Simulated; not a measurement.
PbS (rock salt, Fm-3m), PBEsol in a plane-wave PAW code, all energies at zero smearing, with the estimated change up to a 700 eV cutoff added, with one set of potentials and settings (totals compare only within such a set). Cell of 2 atoms (1 Pb, 1 S): -12640.927 eV.

| element | reference phase | E (eV/atom) |
|---|---|---|
| Pb | Fm-3m, 1 atoms in the cell | -11754.9486 |
| S | Fddd, 32 atoms in the cell | -884.8920 |

Formation energy per atom, worked out: (-12640.927 − 1×(-11754.9486) − 1×(-884.8920))/2 = -0.543 eV/atom (-52 kJ per mol of atoms), at 0 K, without zero-point energy or fitted corrections.

Measured, for comparison: ΔH_f (eV/atom) -0.51 [room temperature; 298 K; as given in McBride, Gordon, Reno, NASA TM-4513 (1993)] against -0.54. The calculation is for a static lattice.

Symmetry was held in the PBEsol relaxation. The references are the lowest solids computed at this level, not always the standard phases. Scalar-relativistic: spin–orbit coupling is off unless named, which matters more the heavier the elements.

Potentials: the later of the program's two PAW sets.
